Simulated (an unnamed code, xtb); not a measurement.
**C6H6: 4 structures ranked**

4 gas-phase structures of C6H6, from a drawn sample of its isomers (lower ones may exist). Each was relaxed with GFN2-xTB:

A. `C#C/C=C\C=C`, a singlet
B. `CC#CC#CC`, a singlet
C. `C=CC#CC=C`, a singlet
D. `c1ccccc1`, a singlet

Q: Which do you expect lowest at r2SCAN-D4/def2-SVP, and how would the others follow?

A: Calculated order at r2SCAN-D4/def2-SVP: D (0.0), A (74.1), C (74.8), B (76.5) kcal/mol. Less than 1 kcal/mol parts A and C, so the order within that pair means little.

Energies above the lowest of each column, in kcal/mol; the last columns are at PBE-D3(BJ)/def2-SVP geometries and were run for some of them only (a dash: not run or not comparable):

| structure | GFN2-xTB | HF/STO-3G | r2SCAN-D4/def2-SVP | PBE-D3(BJ)/def2-SVP | CCSD(T)/def2-SVP + ΔMP2/def2-TZVPP |
| --- | --- | --- | --- | --- | --- |
| D | 0.0 | 0.0 | 0.0 | 0.0 | 0.0 |
| A | 67.2 | 90.9 | 74.1 | 71.7 | 65.2 |
| C | 66.8 | 89.0 | 74.8 | 71.0 | 65.8 |
| B | 61.6 | 73.8 | 76.5 | – | – |

Every level run on D puts it lowest or level with the lowest. Flexible structures stand in one conformer each, not always the lowest. Frequencies (GFN2-xTB) were run for A, C, D alone. ΔMP2 is the change of the MP2 energy from the smaller to the larger basis.

Over these structures GFN2-xTB departs from r2SCAN-D4/def2-SVP by 4.0 kcal/mol on average once a common shift is removed. The r2SCAN-D4/def2-SVP energy: about 1.3 s on a shared host (unnamed code).

Hardware for the timed runs behind this: 2 threads of AMD EPYC 7R13 (Zen 3). The machines were shared, and the unnamed code was a development build.
